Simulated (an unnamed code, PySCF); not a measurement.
Species: chloro(propoxy)silane, C3H9ClOSi (charge 0, singlet). 
Structure (B3LYP-D3(BJ)/def2-TZVP (unnamed code) minimum search):
```
C
H 1 1.0945
H 1 1.0966 2 107.74
O 1 1.4299 2 109.09 3 -119.02
C 1 1.5156 2 110.48 3 120.59
H 5 1.0927 1 108.46 2 62.81
H 5 1.0929 6 106.79 1 -116.95
C 5 1.5261 6 110.41 7 -120.06
H 8 1.0905 5 110.98 6 58.94
H 8 1.0925 9 107.67 5 122.05
H 8 1.0926 9 107.65 10 115.85
Si 4 1.6274 1 125.20 2 68.36
H 12 1.4694 4 107.00 1 179.50
H 12 1.4773 13 113.03 4 123.00
Cl 12 2.0716 13 108.52 14 117.13
```


Quantity: enthalpy of formation at 298 K (from the atomisation energy, B3LYP-D3(BJ)/def2-TZVP harmonic zero-point and thermal terms from PySCF, and the atoms' enthalpies of formation in the G2/97 table, which holds older values for B and Si; no spin-orbit terms, and no core term in the frozen-core levels), in kJ/mol. Correlated levels leave the core frozen unless marked. Open shells are spin-unrestricted. No spin-orbit coupling. Non-relativistic. The coupled-cluster limit lacks core correlation, which all-electron functionals hold. Basis-set limits of correlation are two-point, X^-3; Hartree-Fock from the larger set. The bracket is a focal-point correction in the basis named.

```csv
level,program,enthalpy of formation at 298 K (kJ/mol),minus last row
HF/aug-cc-pV(T+d)Z,unnamed code,911.5,1417.3
BLYP-D4/def2-TZVPD,unnamed code + dftd4,-446.9,58.9
revPBE/def2-TZVPD,unnamed code,-339.1,166.7
B3LYP-D3(BJ)/def2-TZVPD,unnamed code + dftd3,-485.9,19.9
PBE0/STO-3G,unnamed code,-1519.7,-1013.9
r2SCANh/def2-TZVPD,unnamed code,-468.4,37.4
CAM-B3LYP-D4/def2-TZVPD,unnamed code + dftd4,-511.0,-5.2
RI-MP2/cc-pV(T+d)Z,unnamed code,-433.5,72.3
"RI-MP2/CBS(aug-cc-pV(T+d)Z,aug-cc-pV(Q+d)Z)",unnamed code,-580.6,-74.8
SCS-MP2/aug-cc-pV(T+d)Z,unnamed code,-449.3,56.5
CCSD/6-31G,unnamed code,525.6,1031.4
CCSD(T)/6-31G*,unnamed code,29.9,535.7
CCSD(T)/cc-pV(Q+d)Z,unnamed code,-449.4,56.4
"RI-MP2/CBS(aug-cc-pV(T+d)Z,aug-cc-pV(Q+d)Z)+[CCSD(T)-MP2]/aug-cc-pV(T+d)Z",unnamed code,-508.1,-2.3
"CCSD(T)/CBS(cc-pV(T+d)Z,cc-pV(Q+d)Z)",unnamed code,-505.8,0.0
```
